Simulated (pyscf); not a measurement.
Four-centre exchange: HO–Sn(OH)(OH)–OH (SMILES [OH][Sn]([OH])([OH])[OH]) + HCl (SMILES Cl) → HO–Sn(OH)(OH)–Cl (SMILES [OH][Sn]([OH])([OH])[Cl]) + H₂O (SMILES O)

Gas phase, singlet surface, charge 0. Bonds broken: Sn1–O2, Cl10–H11. Bonds formed: Sn1–Cl10, O2–H11. Structures and frequencies: ωB97X-D3(BJ)/def2-SVP in PySCF.

Transition state (Å):

```xyz
11

Sn    -0.3940    -0.3665     0.0070
O     -0.1741     1.3647     1.0710
O      0.9801    -0.2292    -1.3887
O     -2.0522    -0.2668    -1.0224
O      0.1652    -1.8891     1.0890
H     -0.1982     2.1856     0.5595
H      1.7976    -0.6766    -1.1349
H     -1.8492    -0.4008    -1.9590
H     -0.3966    -1.9365     1.8765
Cl    -2.1378    -0.0072     2.3123
H     -1.2043     0.9972     1.8904
```

One imaginary mode, 379i cm⁻¹; descent along it reached the two sides named, in the forms told below.

```json
[
 {"bond": "Sn1–O2", "change": "breaks", "reactant side (Å)": "1.992", "saddle": "2.044", "product side": "2.323"},
 {"bond": "Cl10–H11", "change": "breaks", "reactant side (Å)": "1.323", "saddle": "1.435", "product side": "3.8"},
 {"bond": "Sn1–Cl10", "change": "forms", "reactant side (Å)": "3.6", "saddle": "2.9", "product side": "2.337"},
 {"bond": "O2–H11", "change": "forms", "reactant side (Å)": "1.702", "saddle": "1.367", "product side": "0.977"}
]
```

Electronic energies relative to the separated reactants (kcal/mol):

| level | barrier | reaction energy | reverse barrier |
|---|---|---|---|
| ωB97X-D3(BJ)/def2-TZVP | -4.9 | -16.1 | 11.2 |
| PBE/def2-TZVP | -5.5 | -13.7 | 8.3 |
| r²SCAN/def2-TZVP | -6.4 | -14.1 | 7.6 |
| B3LYP-D3(BJ)/def2-TZVP | -4.0 | -14.4 | 10.3 |
| PBE0-D3(BJ)/def2-TZVP | -5.5 | -15.3 | 9.8 |
| M06-2X/def2-TZVP | -4.5 | -13.8 | 9.4 |
| ωB97M-D3(BJ)/def2-TZVP | -2.5 | -13.8 | 11.3 |
| HF/def2-TZVP | 10.6 | -15.4 | 26.0 |

With ωB97M-D3(BJ)/def2-TZVP energies and thermal terms (ideal gas, 1 atm, RRHO with modes under 100 cm⁻¹ raised to 100, one conformer, R ln 2 for rigid chiral ones), in kcal/mol:

| T (K) | ΔH‡ | ΔG‡ | ΔH | ΔG |
|---|---|---|---|---|
| 298 | -2.7 | 8.5 | -12.1 | -13.1 |
| 600 | -3.1 | 20.0 | -12.5 | -14.1 |
| 900 | -2.8 | 31.5 | -13.0 | -14.7 |
| 1200 | -2.4 | 42.8 | -13.5 | -15.2 |

On the reactant side the descent ends in a complex, 7.8 kcal/mol under the separated species and 3.0 kcal/mol under the saddle at ωB97X-D3(BJ)/def2-TZVP. On the product side the descent ends in an adduct with a O–Sn contact (not fully relaxed), 16.2 kcal/mol under the separated species and 27.4 kcal/mol under the saddle at ωB97X-D3(BJ)/def2-TZVP. At ωB97X-D3(BJ), PBE, r²SCAN, B3LYP-D3(BJ), PBE0-D3(BJ), M06-2X, ωB97M-D3(BJ) the saddle lies under the separated reactants, which points to a path from their complex (located at ωB97X-D3(BJ) alone). What is counted as broken (O–Sn) persists as a longer contact in the product adduct; parting that adduct is a step of its own. This is the saddle that the search found; another between the same sides may lie lower. Elements past Kr carry the def2 core potentials, without spin-orbit coupling.
